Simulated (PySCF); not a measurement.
Constitutional and geometric isomers with formula C5H8. All species are isolated molecules in the gas phase. One relaxed conformer stands for each flexible species; it need not be the lowest. Strings in code marks are SMILES.

Computed with PySCF with B3LYP-D3(BJ)/def2-TZVP. All candidates: neutral, multiplicity 1. B3LYP has the VWN-RPA correlation part, as in Gaussian. 

- HOMO = -6.54 eV
- HOMO–LUMO gap = 7.67 eV

Task: Which member has these values?
(A) `C=CCC=C` (C–C–C–C torsion 117°, C–C–C–C torsion 117°)
(B) `C[C@]12C[C@H]1C2`
(C) `C=C1C[C@@H]1C`
(D) `C=C=C(C)C`

Result: B, `C[C@]12C[C@H]1C2`. The others give `C=C1C[C@@H]1C`: -7.15 eV, 7.09 eV; `C=CCC=C` (C–C–C–C torsion 117°, C–C–C–C torsion 117°): -7.15 eV, 6.77 eV; `C=C=C(C)C`: -6.69 eV, 7.02 eV
